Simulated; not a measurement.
This geometry of C$_{2}$H$_{6}$FNOS (12 atoms, charge 0, multiplicity 1) is a first-order saddle point.

Method: RKS LDA/6-31G.

```xyz
12
Properties=species:S:1:pos:R:3
N -1.339 -0.466 1.066
C -0.341 0.290 0.426
O -0.882 1.169 -0.514
F 0.302 1.055 1.462
C 0.746 -0.591 -0.154
S 2.005 0.466 -1.082
H -2.032 -0.893 0.450
H -1.712 -0.035 1.912
H -0.125 1.570 -1.036
H 1.256 -1.116 0.667
H 0.309 -1.326 -0.851
H 1.888 -0.178 -2.311
```

Question: Which two structures does it join? (They come from a converged band through this point; their orientation in space is the band's.)

Answer: No bond is made or broken. The dihedral H7–N1–C2–F4 goes from 85 to -67°. The two ends are copies of one structure, up to a mirror image or an exchange of like atoms.

Initial state:

```xyz
12
Properties=species:S:1:pos:R:3
N -1.455 -0.443 0.894
C -0.463 0.278 0.267
O -1.003 0.896 -0.850
F 0.079 1.365 1.131
C 0.775 -0.539 -0.029
S 2.025 0.590 -0.868
H -2.399 -0.066 0.837
H -1.216 -1.020 1.695
H -0.265 1.416 -1.279
H 1.223 -0.921 0.903
H 0.520 -1.372 -0.702
H 2.257 -0.240 -1.963
```

Final state:

```xyz
12
Properties=species:S:1:pos:R:3
N -1.456 -0.443 0.892
C -0.463 0.277 0.267
O -1.001 0.898 -0.850
F 0.079 1.365 1.132
C 0.775 -0.539 -0.028
S 2.027 0.588 -0.868
H -1.218 -1.024 1.691
H -2.401 -0.066 0.838
H -0.261 1.418 -1.277
H 1.222 -0.918 0.905
H 0.521 -1.374 -0.699
H 2.253 -0.237 -1.968
```

Question: How far does it lie above each of them?

Answer: 4.0 kcal/mol above the first and 4.0 kcal/mol above the second. This is the barrier of this one path; another mechanism may lie lower. Limits of this set-up: no polarisation functions.

The run took 3.2 min on 1 thread of Arm Neoverse V2, with other jobs on the host, peak memory 0.13 GiB.
